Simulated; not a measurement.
## One arrangement of a pair

The pair of H$_{3}$O⁺ (SMILES [OH3+], atoms 1–4) and OCS (SMILES O=C=S, atoms 5–7), both closed shells, in one local arrangement (a lower one may exist), relaxed at PBE0-D4/def2-TZVP:

O1  (-0.064, 0.198, -1.548)
H2  (0.476, -0.407, -2.083)
H3  (-0.076, -0.042, -0.525)
H4  (-0.949, 0.308, -1.932)
O5  (-0.115, -0.407, 0.836)
C6  (0.180, -0.044, 1.920)
S7  (0.548, 0.394, 3.332)
(Å)

Computed with an electronic-structure code (basis: def2-TZVPPD, with def2-QZVPPD for the basis limit); correlated methods freeze the cores. B3LYP uses VWN-RPA correlation. Extrapolation: Hartree–Fock as exp(−7.88 √X), correlation as X^−2.97. Interaction energies count from these two fragments, frozen as in the pair, with the counterpoise correction; negative means bound.

Q: What is the interaction energy by CCSD(T) at an estimated basis limit (MP2 extrapolated from triple and quadruple zeta, plus CCSD(T) − MP2 in triple zeta)? (An estimate is asked for; the value comes from the calculation.)

A: The calculation gives: -97.7 kJ/mol. Hartree–Fock alone gives -88.6 kJ/mol at the basis limit. It counts from the two fragments frozen as in the pair.

The same quantity by other methods in triple zeta, and each one's difference from that estimate:
| method | E_int (kJ/mol) | difference |
| --- | --- | --- |
| PBE-D4 | -103.9 | -6.2 |
| revPBE-D4 | -97.9 | -0.2 |
| BLYP-D4 | -102.7 | -5.1 |
| r2SCAN-D4 | -101.7 | -4.0 |
| B97M-V | -97.2 | 0.4 |
| PBE0-D4 | -104.0 | -6.3 |
| B3LYP-D4 | -104.6 | -6.9 |
| HSE06-D4 | -103.9 | -6.2 |
| wB97X-V | -98.1 | -0.4 |
| wB97M-V | -99.5 | -1.8 |
| B2PLYP | -98.3 | -0.6 |
| HF | -88.1 | 9.6 |
| MP2 | -93.1 | 4.6 |
| CCSD | -93.6 | 4.1 |
| CCSD(T) | -94.7 | 2.9 |
Differences are method less estimate.

Q: Which atoms make the shortest contact between the fragments?

A: H3 and O5, 1.41 Å apart.

Energy to bend the free fragments (PBE0-D4 minima) into their shapes in the pair, CCSD(T)/def2-TZVPPD: H$_{3}$O⁺ 11.1 kJ/mol; OCS 5.3 kJ/mol. This must be added to the interaction energy to get the binding energy from relaxed fragments.

Basis-set superposition shift (counterpoise-corrected less uncorrected): CCSD(T) 4.4; MP2 4.4; HF 0.3; PBE0-D4 0.4; wB97M-V 0.3 kJ/mol.

T1 diagnostic: at most 0.021.

For scale, one of the runs: CCSD(T)/def2-TZVPPD, 219 basis functions, launched by `dft run in.yaml --threads 4 --pin off --events-out ev --progress --plain --max-ram 9574MiB`. Time: 51 s of wall clock on 4 CPU threads of an Arm Neoverse V1; the host was shared. Peak host memory: 3.4 GiB.
